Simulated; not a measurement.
**CHB (singlet): the correlation ladder at scale of all distances = 1.479, 6-31G**

One table from this session's results is given with a row withheld; the runs are named, their logs left out.

Method: 6-31G, core rule «outside noble gas», up to 2 orbitals frozen; program: unnamed code, Gaussian basis.

Plan: UHF; CCSD(T) on RHF; CCSD(T) on UHF; BCCD(T) on RHF; CISD; CCSDT(Q) on RHF; CCSDT(Q) on UHF; CISDTQ; CCSDTQ on RHF; CCSDTQ on UHF; CASSCF and MRCISD+Q, 2 electrons in 2 orbitals; CASSCF and NEVPT2, 2 electrons in 2 orbitals; CASSCF and MRCISD+Q, 8 electrons in 9 orbitals; CASSCF and NEVPT2, 8 electrons in 9 orbitals; Full CI; Full CI in the symmetry of the determinant.

18 further runs of the same task are left out: 2 for a mislabelled method, 1 for a known fault of the program, 14 that didn't finish, 1 set aside as unsound or not needed.

### The geometry

The geometry derives from a PBE0/def2-TZVP stationary point (not a proven minimum). All distances are scaled together.

3 atoms, charge 0, spin multiplicity 1.

Atoms are counted from 1 here; the program's logs count them from 0.

No contacts short enough for the rule that draws bonds.

Set-up of the first run:

in.yaml

```yaml
crystal:
  periodic: [false, false, false]
  atoms:
    - {symbol: B, position_ang: [0.000000, 0.000000, 0.141501]}
    - {symbol: C, position_ang: [0.000000, 0.000000, -2.023987]}
    - {symbol: H, position_ang: [0.000000, 0.000000, 1.882485]}
basis:
  gaussian: {orbitals: 6-31G}
magnetization: {spin_polarized: true, initial_magnetization: 0}
hamiltonian: {xc: hf}
output: {orbitals: {seedname: orbitals}}
```

Started as:

```console
$ dft run in.yaml --threads 1 --pin off --events-out ev --progress --plain --max-ram 2393MiB
```

Steps of the session up to this table: UHF; CCSD(T) on RHF; CCSD(T) on UHF; BCCD(T) on RHF; CISD; CCSDT(Q) on RHF; CCSDT(Q) on UHF; CISDTQ; CCSDTQ on RHF; CCSDTQ on UHF; CASSCF and MRCISD+Q, 2 electrons in 2 orbitals; CASSCF and NEVPT2, 2 electrons in 2 orbitals; CASSCF and MRCISD+Q, 8 electrons in 9 orbitals; CASSCF and NEVPT2, 8 electrons in 9 orbitals; Full CI; Full CI in the symmetry of the determinant.

One table of the session follows, with a row left open; its other results are not shown here.

```
          method  from FCI (meV)
             RHF               ?
            RMP2         +2352.0
            CISD         +1173.9
           RCCSD          +562.3
        RCCSD(T)          +149.5
         BCCD(T)          +210.1
          RCCSDT          +109.8
          CISDTQ          +143.2
       RCCSDT(Q)            +4.2
         RCCSDTQ           +14.0
  CASSCF valence          +988.7
  NEVPT2 valence          +281.0
  MRCISD valence           +27.3
MRCISD+Q valence            +6.9
             FCI               0
```

Q: Estimate the row for RHF from the others.

The run gave: from FCI (meV): +5373.6. In the column «from FCI (meV)» it is the highest.

Not comparable, so not listed: CASSCF and MRCISD+Q, 2 electrons in 2 orbitals (they don't share determinant, frozen orbitals or solution with the rows shown, or repeat one).

Caveats from the session: The report flags that the cluster equations may have other roots. Left out of the table: CASSCF pair, NEVPT2 pair (the active space lost an orbital or holds another state than full CI finds). Left out of the table: UHF, UMP2, UCCSD, UCCSD(T), UCCSDT, UCCSDT(Q), UCCSDTQ (another determinant or state than the rows shown). The program flags RCCSD(T), BCCD(T), RCCSDTQ as in doubt, so those rows may rest on another solution; read them beside their warnings. Warnings in the runs' records: large orbital response, passed over end.

Cost: 16 timed runs behind this (inputs of 3 atoms) needed 0.36 to 63 s of wall time each (median 2.4 s), on one thread of Arm Neoverse V1. Of these: BCCD(T)/6-31G, 0.78 s; CCSD(T)/6-31G (2 runs), 0.78 to 2.7 s each; CCSDT(Q)/6-31G (2 runs), 1.4 to 5.5 s each; CCSDTQ/6-31G (2 runs), 17 to 63 s each. This isn't a like-for-like benchmark. The hosts were shared with other jobs. The program was a development build.
